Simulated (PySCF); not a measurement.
Cartesian coordinates (Å):
SMILES: C1C(=C)C1
```xyz
10

C      1.6275     0.2359     0.3200
C      0.3496     0.0507     0.0687
C     -0.8302    -0.8041     0.1888
C     -0.8866     0.5552    -0.5264
H      2.2087    -0.5036     0.8582
H      2.1407     1.1339    -0.0030
H     -0.8922    -1.6977    -0.4218
H     -1.3193    -0.8871     1.1527
H     -1.4125     1.3637    -0.0314
H     -0.9856     0.5530    -1.6059
```
Charge 0, multiplicity 1.

Problem. Estimate the total energy, LUMO, HOMO, HOMO–LUMO gap and dipole moment that B3LYP-D3(BJ)/def2-TZVP in PySCF returns for this input.

Solution. 
| Item | Result |
|---|---|
| total energy | -156.0360 Ha |
| LUMO | -0.10 eV |
| HOMO | -7.20 eV |
| HOMO–LUMO gap | 7.10 eV |
| dipole moment | 0.45 D |
